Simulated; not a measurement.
Reaction (isomerisation): `COC(C)(O)F` → `CCOC(O)F`

Computed with an electronic-structure code on PBE0-D4/def2-TZVP structures; ΔE is electronic, products minus reactants. CBS: MP2 limit from def2 TZ/QZ plus the TZ coupled-cluster correction, frozen cores. Each species was taken in one conformer, which may not be the lowest.

`COC(C)(O)F`:

Z-matrix (Å, degrees):
```
C
O 1 1.411
H 1 1.095 2 111.6
H 1 1.094 2 111.6 3 -122.6
H 1 1.089 2 106.4 3 118.4
C 2 1.387 1 115.6 3 73.5
O 6 1.375 2 112.0 1 66.9
C 6 1.507 2 115.2 1 -58.3
F 6 1.372 2 102.7 1 -176.4
H 7 0.965 6 107.2 2 52.5
H 8 1.089 6 108.8 2 -172.2
H 8 1.089 6 110.7 2 68.5
H 8 1.089 6 109.3 2 -52.6
```

`CCOC(O)F`:

Z-matrix (Å, degrees):
```
C
C 1 1.513
H 1 1.090 2 111.6
H 1 1.093 2 109.6 3 120.1
H 1 1.092 2 110.4 3 -120.9
O 2 1.422 1 113.6 3 65.2
H 2 1.092 1 110.4 3 -177.3
H 2 1.098 1 110.7 3 -58.3
C 6 1.371 2 115.5 1 -84.3
O 9 1.370 6 114.1 2 82.1
F 9 1.364 6 105.2 2 -157.7
H 9 1.096 6 112.4 2 -39.9
H 10 0.965 9 107.6 6 49.5
```

```csv
level,ΔE (kcal/mol)
HF/def2-TZVPP,2.4
MP2/def2-TZVPP,3.2
```

What does CCSD(T)/CBS give? (Estimate.)

The program gave: +3.4 kcal/mol. The listed levels differ from it by -1.0, -0.2 kcal/mol.

Largest T1 diagnostic among the species: 0.011.

CCSD(T)/CBS has its own doubt, a few kJ/mol and more with outer-core shells, so smaller differences from it don't rank the levels.

Wall times of runs on species here (13 atoms): PBE0-D4/def2-TZVPP single point (2 runs), 1.4 to 1.6 s each; CCSD(T)/def2-TZVPP single point (2 runs), 3.7 to 3.9 s each; PBE0-D4/def2-TZVP relaxation (2 runs), 6 to 11 s each. They ran on one NVIDIA H100 GPU, with 2 threads of AMD EPYC 7R13. The hosts and some GPUs were shared, so the times are rough. The program was a development build.
